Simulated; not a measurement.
Input (CCSD(T)/cc-pVTZ):

Input:
```yaml
crystal:
  periodic: [false, false, false]
  atoms:
    - {symbol: N, position_ang: [-0.00000000, -0.00000000, -0.63622826]}
    - {symbol: N, position_ang: [0.00000000, 0.00000000, 0.63622826]}
basis:
  gaussian:
    orbitals: cc-pVTZ
magnetization: {spin_polarized: true, initial_magnetization: 2}
correlation: {method: ccsd_t, electrons: outside_noble_gas}
```

End of the output:

```
mean field evaluation 16: about -2957.9798 eV, gradient 5.5e-5 eV
mean field evaluation 32: about -2960.2471 eV, gradient 4.8e-2 eV
mean field evaluation 64: about -2957.9798 eV, gradient 2.2e-3 eV
mean field evaluation 96: about -2959.0021 eV, gradient 1.1e0 eV
mean field evaluation 128: about -2960.2332 eV, gradient 1.5e0 eV
mean field evaluation 160: about -2960.1423 eV, gradient 2.7e-5 eV
mean field evaluation 192: about -2960.2451 eV, gradient 4.2e-1 eV
mean field evaluation 224: about -2959.0075 eV, gradient 1.4e-1 eV
mean field evaluation 256: about -2959.0117 eV, gradient 6.1e-4 eV
mean field evaluation 288: about -2959.0117 eV, gradient 4.7e-4 eV
mean field evaluation 320: about -2958.2668 eV, gradient 4.4e-1 eV
mean field evaluation 352: about -2960.1423 eV, gradient 3.6e-4 eV
mean field evaluation 384: about -2960.1413 eV, gradient 4.1e-1 eV
mean field evaluation 416: about -2959.0116 eV, gradient 1.8e-2 eV
mean field evaluation 448: about -2959.0117 eV, gradient 2.4e-3 eV
mean field evaluation 480: about -2959.0117 eV, gradient 2.5e-6 eV
mean field evaluation 512: about -2957.9798 eV, gradient 7.2e-2 eV
mean field -2960.24713842 eV, -108.7870758092 hartree, gradient 2.6e-6 eV, S^2 2.299141; 16 other end points of the search recorded, 0 dependent functions left out
determinant -2960.24713842 eV, -108.7870758092 hartree, with singles and doubles -2969.18035657 eV, -109.1153655211 hartree
determinant -2959.01165098 eV, -108.7416724835 hartree, with singles and doubles -2968.18630086 eV, -109.0788346478 hartree
determinant -2958.28271578 eV, -108.7148846089 hartree, with singles and doubles -2968.11482175 eV, -109.0762078388 hartree
determinant -2957.97979794 eV, -108.7037525836 hartree, with singles and doubles -2968.22157721 eV, -109.0801310297 hartree
determinant -2960.14225171 eV, -108.7832212937 hartree, with singles and doubles -2969.25488345 eV, -109.1181043336 hartree
2 core orbitals not correlated
reference -2960.24713842 eV, -108.7870758092 hartree; 6, 4 occupied and 52, 54 virtual orbitals, 363 factors
second order -7.66458140 eV of doubles, -0.00000000 eV of singles
coupled cluster: 0.14 GiB planned
cycle   1  -8.87199220 eV  change   -8.7e-1 eV  update   2.5e-2
cycle   2  -8.90279531 eV  change   -3.1e-2 eV  update   7.3e-3
cycle   3  -8.90919045 eV  change   -6.4e-3 eV  update   4.2e-3
cycle   4  -8.92089784 eV  change   -1.2e-2 eV  update   2.8e-3
cycle   5  -8.92872296 eV  change   -7.8e-3 eV  update   1.9e-3
cycle   6  -8.93237980 eV  change   -3.7e-3 eV  update   9.1e-4
cycle   7  -8.93308271 eV  change   -7.0e-4 eV  update   4.7e-4
cycle   8  -8.93284938 eV  change    2.3e-4 eV  update   2.6e-4
cycle   9  -8.93255323 eV  change    3.0e-4 eV  update   1.5e-4
cycle  10  -8.93246890 eV  change    8.4e-5 eV  update   6.1e-5
cycle  11  -8.93241452 eV  change    5.4e-5 eV  update   2.5e-5
cycle  12  -8.93242444 eV  change   -9.9e-6 eV  update   9.1e-6
cycle  13  -8.93242612 eV  change   -1.7e-6 eV  update   3.3e-6
coupled cluster: 0.14 GiB planned
perturbative correction -0.49357805 eV, -0.0181386588 hartree
WARN: the results are in doubt because among natural orbitals full CI differs from the method by -0.081 eV
Total energy: -2969.67314259 eV, -109.1334750734 hartree
In doubt: among natural orbitals full CI differs from the method by -0.081 eV
```

The determinant is spin-contaminated: <S^2> is 2.30 against 2.00 for a pure state.
